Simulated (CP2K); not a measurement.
# GFN1-xTB run of SiHCl (SMILES [SiH]Cl)

What is the energy change on altering one bond length of SiHCl at GFN1-xTB? 

The calculation is run with CP2K 2026.2.

4 further runs of the same task are left out: 4 set aside as unsound or not needed.

## Step 1: The system as given

SiHCl has 3 atoms, charge 0, and is taken as a singlet. As SMILES, `[SiH]Cl`. The shape is that of a PBE0-D4/def2-TZVP optimisation.

Bond lengths: Si1–Cl2 2.077 Å, Si1–H3 1.529 Å. Angles: Cl2–Si1–H3 94.7°.

## Step 2: The energy at GFN1-xTB

File mol.inp:

```
&GLOBAL
  PROJECT_NAME mol
  RUN_TYPE ENERGY
  PRINT_LEVEL MEDIUM
&END GLOBAL

&FORCE_EVAL
  METHOD QS
  &DFT
    # Quickstep
    &QS
      METHOD XTB
      EPS_DEFAULT 1.0E-10
      &XTB
        GFN_TYPE 1
        CHECK_ATOMIC_CHARGES F
      &END XTB
    &END QS
    # no periodic images
    &POISSON
      PERIODIC NONE
      POISSON_SOLVER ANALYTIC
    &END POISSON
    &SCF
      SCF_GUESS ATOMIC
      EPS_SCF 1.0E-07
      MAX_SCF 80
      ADDED_MOS 2
      &DIAGONALIZATION
        ALGORITHM STANDARD
      &END DIAGONALIZATION
      &MIXING
        METHOD DIRECT_P_MIXING
        ALPHA 0.4
      &END MIXING
      &SMEAR ON
        METHOD FERMI_DIRAC
        ELECTRONIC_TEMPERATURE [K] 300
      &END SMEAR
    &END SCF
    # extra output
    &PRINT
      &MOMENTS
        PERIODIC F
        REFERENCE COM
        MAX_MOMENT 1
      &END MOMENTS
      &MO ON
        ENERGIES T
        OCCUPATION_NUMBERS T
        NDIGITS 6
        &EACH
          QS_SCF 0
        &END EACH
        ADD_LAST NUMERIC
      &END MO
      &HIRSHFELD OFF
      &END HIRSHFELD
    &END PRINT
  &END DFT
  &SUBSYS
    # vacuum box
    &CELL
      ABC 18 17.5 17.2
      PERIODIC NONE
    &END CELL
    &COORD
      UNIT bohr
      Si    -1.0361368     1.0789769    -0.4420258
      Cl     2.4101945     0.6667332     1.3912731
      H     -1.3740766    -1.7457101    -0.9492472
    &END COORD
    &TOPOLOGY
      &CENTER_COORDINATES
      &END CENTER_COORDINATES
    &END TOPOLOGY
  &END SUBSYS
&END FORCE_EVAL
```

On the command line:

```bash
$ OMP_NUM_THREADS=1 cp2k.psmp -i mol.inp > mol.out 2>&1
```

What it wrote:

```text
CP2K| version string:                                       CP2K version 2026.2
[...]
 GLOBAL| Method name                                                        CP2K
[...]
 GLOBAL| Run type                                                         ENERGY
[...]
                             - Atoms:                                          3
[...]
                             - Spherical basis functions:                     20
[...]
 Number of electrons:                                                         12
[...]
     1 P_Mix/Diag. 0.40E+00    0.0     0.16521239        -6.6290966757 -6.63E+00
[...]
     9 DIIS/Diag.  0.28E-07    0.0     0.00000003        -6.6325227404 -8.74E-11
  *** SCF run converged in     9 steps ***
[...]
  Fermi energy:                                                -0.29838710052410
[...]
 TB_DIPOLE| Moment [Debye]         -1.28706994       1.05120733      -0.58211913
 TB_DIPOLE| Derivative [a.u.]       0.00000000       0.00000000       0.00000000
[...]
 ENERGY| Total FORCE_EVAL ( QS ) energy [hartree]             -6.632522740405499
[...]
```

Run time: 0.28 s. Hardware: 1 thread of Arm Neoverse V2, shared host.

## Step 3: The distorted shape, same level

File qs.inp:

```
&GLOBAL
  PROJECT qs
  RUN_TYPE ENERGY
  PRINT_LEVEL MEDIUM
&END

&FORCE_EVAL
  METHOD QS
  &DFT
    CHARGE 0
    MULTIPLICITY 1
    &QS
      METHOD XTB
      EPS_DEFAULT 1.0E-10
      &XTB
        GFN_TYPE 1
        CHECK_ATOMIC_CHARGES F
      &END
    &END
    &POISSON
      PERIODIC NONE
      POISSON_SOLVER ANALYTIC
    &END
    &SCF
      SCF_GUESS ATOMIC
      EPS_SCF 1.0E-07
      MAX_SCF 80
      ADDED_MOS 2
      &DIAGONALIZATION
        ALGORITHM STANDARD
      &END
      &MIXING
        METHOD DIRECT_P_MIXING
        ALPHA 0.4
      &END
      &SMEAR ON
        METHOD FERMI_DIRAC
        ELECTRONIC_TEMPERATURE [K] 300
      &END
    &END
    &PRINT
      &MOMENTS
        PERIODIC F
        REFERENCE COM
        MAX_MOMENT 1
      &END
      &MO ON
        ENERGIES T
        OCCUPATION_NUMBERS T
        NDIGITS 6
        &EACH
          QS_SCF 0
        &END
        ADD_LAST NUMERIC
      &END
      &HIRSHFELD OFF
      &END
    &END
  &END
  &SUBSYS
    &CELL
      ABC [angstrom] 18.5 17.5 17.5
      PERIODIC NONE
    &END
    &COORD
      UNIT bohr
      Si    -2.0699588     1.2026406    -0.9919739
      Cl     2.4101945     0.6667332     1.3912731
      H     -2.4078985    -1.6220464    -1.4991953
    &END
    &TOPOLOGY
      &CENTER_COORDINATES
      &END
    &END
  &END
&END
```

On the command line:

```bash
$ OMP_NUM_THREADS=1 cp2k.psmp -i qs.inp > qs.out 2>&1
```

What it wrote:

```text
CP2K| version string:                                       CP2K version 2026.2
[...]
 GLOBAL| Method name                                                        CP2K
[...]
 GLOBAL| Run type                                                         ENERGY
[...]
                             - Atoms:                                          3
[...]
                             - Spherical basis functions:                     20
[...]
 Number of electrons:                                                         12
[...]
     1 P_Mix/Diag. 0.40E+00    0.0     0.64355223        -6.5465128634 -6.55E+00
[...]
    11 DIIS/Diag.  0.19E-08    0.0     9.0614E-09        -6.5778135911 -1.44E-13
  *** SCF run converged in    11 steps ***
[...]
  Fermi energy:                                                -0.34894384459349
[...]
 TB_DIPOLE| Moment [Debye]         -5.11947687       1.15076719      -2.66180760
 TB_DIPOLE| Derivative [a.u.]       0.00000000       0.00000000       0.00000000
[...]
 ENERGY| Total FORCE_EVAL ( QS ) energy [hartree]             -6.577813591072286
[...]
```

Run time: 0.28 s. Hardware: 1 thread of Arm Neoverse V2, shared host.

## Step 4: What came out

Level: GFN1-xTB.

| quantity | value |
| --- | --- |
| first shape: total energy | -6.63252 Eh |
| first shape: dipole moment (from atomic charges alone) | 1.76 D |
| first shape: HOMO energy | -10.02 eV |
| first shape: LUMO energy | -7.21 eV |
| first shape: HOMO–LUMO gap | 2.81 eV |
| first shape: dispersion energy | -1.77 kJ/mol |
| distorted shape: total energy | -6.57781 Eh |
| distorted shape: dipole moment (from atomic charges alone) | 5.88 D |
| distorted shape: HOMO energy | -11.30 eV |
| distorted shape: LUMO energy | -8.58 eV |
| distorted shape: HOMO–LUMO gap | 2.71 eV |
| distorted shape: dispersion energy | -1.78 kJ/mol |
| energy change with the Si1–Cl2 bond stretched from 2.077 to 2.700 Å | 1.489 eV |

What this shows: With the Si1–Cl2 bond stretched from 2.077 to 2.700 Å the energy rises by 1.49 eV (34 kcal/mol). The first shape isn't relaxed at this level, so the change isn't measured from a minimum. The dipole (first shape) comes from point charges on the atoms alone, without atomic dipoles, so it is partial. The dipole (distorted shape) comes from point charges on the atoms alone, without atomic dipoles, so it is partial.
